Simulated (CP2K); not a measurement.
# BH2Cl (SMILES BCl), step by step, part 2 of 2

CP2K 2026.2. Earlier steps stand in the parts before.

## Step 5: Energy and forces at HF/DZVP-MOLOPT-PBE0-GTH (core potential, admm exchange PBEX, admm type ADMM2, ngrids 5) (run 4)

File qs.inp:

```
&GLOBAL
    PROJECT qs
    RUN_TYPE ENERGY_FORCE
    PRINT_LEVEL MEDIUM
&END GLOBAL

&FORCE_EVAL
    METHOD QUICKSTEP
    &DFT
        BASIS_SET_FILE_NAME BASIS_MOLOPT_UZH
        BASIS_SET_FILE_NAME BASIS_ADMM_UZH
        POTENTIAL_FILE_NAME POTENTIAL_UZH
        &QS
            METHOD GPW
            EPS_DEFAULT 1.0E-10
        &END QS
        &MGRID
            CUTOFF 350
            REL_CUTOFF 50
            NGRIDS 5
        &END MGRID
        ! isolated system
        &POISSON
            PERIODIC NONE
            POISSON_SOLVER WAVELET
        &END POISSON
        &SCF
            SCF_GUESS ATOMIC
            EPS_SCF 5.0E-07
            MAX_SCF 150
            ADDED_MOS 3
            &DIAGONALIZATION
                ALGORITHM STANDARD
            &END DIAGONALIZATION
            &MIXING
                METHOD DIRECT_P_MIXING
                ALPHA 0.4
            &END MIXING
        &END SCF
        ! functional
        &XC
            &XC_FUNCTIONAL NONE
            &END XC_FUNCTIONAL
            ! exact exchange
            &HF
                FRACTION 1
                &SCREENING
                    EPS_SCHWARZ 1.0E-09
                &END SCREENING
                &MEMORY
                    MAX_MEMORY 1750
                &END MEMORY
            &END HF
        &END XC
        &AUXILIARY_DENSITY_MATRIX_METHOD
            ADMM_TYPE ADMM2
            EXCH_CORRECTION_FUNC PBEX
        &END AUXILIARY_DENSITY_MATRIX_METHOD
        ! extra output
        &PRINT
            &MOMENTS
                PERIODIC F
                REFERENCE COM
                MAX_MOMENT 1
            &END MOMENTS
            &MO ON
                ENERGIES T
                OCCUPATION_NUMBERS T
                NDIGITS 6
                &EACH
                    QS_SCF 0
                &END EACH
                ADD_LAST NUMERIC
            &END MO
            &HIRSHFELD OFF
            &END HIRSHFELD
        &END PRINT
    &END DFT
    ! structure
    &SUBSYS
        &CELL
            ABC 9.5 9.5 9.5
            PERIODIC NONE
        &END CELL
        &COORD
            UNIT bohr
            B      8.3162387     8.7698504     8.9068140
            Cl    11.3617837     7.9129674    10.5436759
            H      6.6324152     7.5231433     9.6980915
            H      8.6734215    10.3901281     7.4022008
        &END COORD
        &TOPOLOGY
            &CENTER_COORDINATES
            &END CENTER_COORDINATES
        &END TOPOLOGY
        &KIND B
            BASIS_SET ORB DZVP-MOLOPT-PBE0-GTH-q3
            BASIS_SET AUX_FIT admm-dzp-q3
            POTENTIAL GTH-PBE0-q3
        &END KIND
        &KIND Cl
            BASIS_SET ORB DZVP-MOLOPT-PBE0-GTH-q7
            BASIS_SET AUX_FIT admm-dzp-q7
            POTENTIAL GTH-PBE0-q7
        &END KIND
        &KIND H
            BASIS_SET ORB DZVP-MOLOPT-PBE0-GTH-q1
            BASIS_SET AUX_FIT admm-dzp-q1
            POTENTIAL GTH-PBE0-q1
        &END KIND
    &END SUBSYS
    ! extra output
    &PRINT
        &FORCES ON
        &END FORCES
    &END PRINT
&END FORCE_EVAL
```

Command:

```bash
OMP_NUM_THREADS=2 cp2k.psmp -i qs.inp -o qs.out
```

Standard output (excerpt; [...] marks lines left out):

```text
CP2K| version string:                                       CP2K version 2026.2
[...]
 GLOBAL| Method name                                                        CP2K
[...]
 GLOBAL| Run type                                                   ENERGY_FORCE
[...]
 DFT| Spin restricted Kohn-Sham (RKS) calculation                            RKS
 DFT| Multiplicity                                                             1
[...]
 DFT| Charge                                                                   0
[...]
 QS| Method:                                                                 GPW
[...]
 QS| Density cutoff [a.u.]:                                                175.0
[...]
 QS| Relative density cutoff [a.u.]:                                        25.0
[...]
                             - Atoms:                                          4
[...]
                             - Spherical basis functions:                     36
[...]
 Number of electrons:                                                         12
[...]
     1 P_Mix/Diag. 0.40E+00    1.4     0.97241830       -17.4699373496 -1.75E+01
[...]
    18 DIIS/Diag.  0.13E-06    0.9     0.00000021       -18.6252482497 -1.63E-13
  *** SCF run converged in    18 steps ***
[...]
  Overlap energy of the core charge distribution:               0.00000158150657
  Self energy of the core charge distribution:                -42.61379607031436
  Core Hamiltonian energy:                                     10.48065658742150
  Hartree energy:                                              17.75029063410485
  Exchange-correlation energy:                                 -0.02580566606297
  Hartree-Fock Exchange energy:                                -4.21659531631573
  Total energy:                                               -18.62524824966015
[...]
                     Mulliken Population Analysis
 #  Atom  Element  Kind  Atomic population                           Net charge
       1     B        1          2.727780                              0.272220
       2     Cl       2          7.282486                             -0.282486
       3     H        3          0.994885                              0.005115
[...]
  Dipole moment [Debye]
    X= -0.1716143E+01 Y=  0.4827377E+00 Z= -0.9222429E+00  Total=      2.0071655
 ENERGY| Total FORCE_EVAL ( QS ) energy [hartree]            -18.625248249660178
[...]
```

Run time: 19 s. Hardware: 2 threads of Intel Xeon 6975P-C (Granite Rapids), shared host; peak memory 0.88 GiB.

## Step 6: Summary of results

What follows sums up all 2 parts.

| quantity | value |
| --- | --- |
| run 1, HF/DZVP-MOLOPT-PBE0-GTH: total energy at the end | -18.63238 Eh |
| run 1, HF/DZVP-MOLOPT-PBE0-GTH: dipole moment | 1.17 D |
| doublet cation, run 2: total energy | -18.23193 Eh |
| doublet cation, run 2: HOMO energy (highest over α and β) | -20.87 eV |
| doublet cation, run 2: LUMO energy (lowest over α and β) | -9.71 eV |
| doublet cation, run 2: ⟨S²⟩ | 0.763 |
| doublet cation, run 2: largest force on an atom | 1.493 eV/Å |
| doublet cation, run 3: total energy at the end | -18.23580 Eh |
| doublet cation, run 3: ⟨S²⟩ | 0.761 |
| run 4, HF/DZVP-MOLOPT-PBE0-GTH: total energy | -18.62525 Eh |
| run 4, HF/DZVP-MOLOPT-PBE0-GTH: dipole moment | 2.01 D |
| run 4, HF/DZVP-MOLOPT-PBE0-GTH: HOMO energy | -11.99 eV |
| run 4, HF/DZVP-MOLOPT-PBE0-GTH: LUMO energy | 1.31 eV |
| run 4, HF/DZVP-MOLOPT-PBE0-GTH: HOMO–LUMO gap | 13.30 eV |
| run 4, HF/DZVP-MOLOPT-PBE0-GTH: largest force on an atom | 2.708 eV/Å |
| adiabatic ionisation energy (to the doublet cation, no zero-point term) | 10.792 eV |

**Reading.** The adiabatic ionisation energy (to the doublet cation, no zero-point term) is 10.79 eV (249 kcal/mol). The largest force (run 4, HF/DZVP-MOLOPT-PBE0-GTH) is 2.71 eV/Å: the shape isn't a stationary point for this species at this level. The optimisation (run 1, HF/DZVP-MOLOPT-PBE0-GTH) took 4 steps and changed the energy by -0.018 eV. The optimisation (doublet cation, run 3) took 6 steps and changed the energy by -0.105 eV.
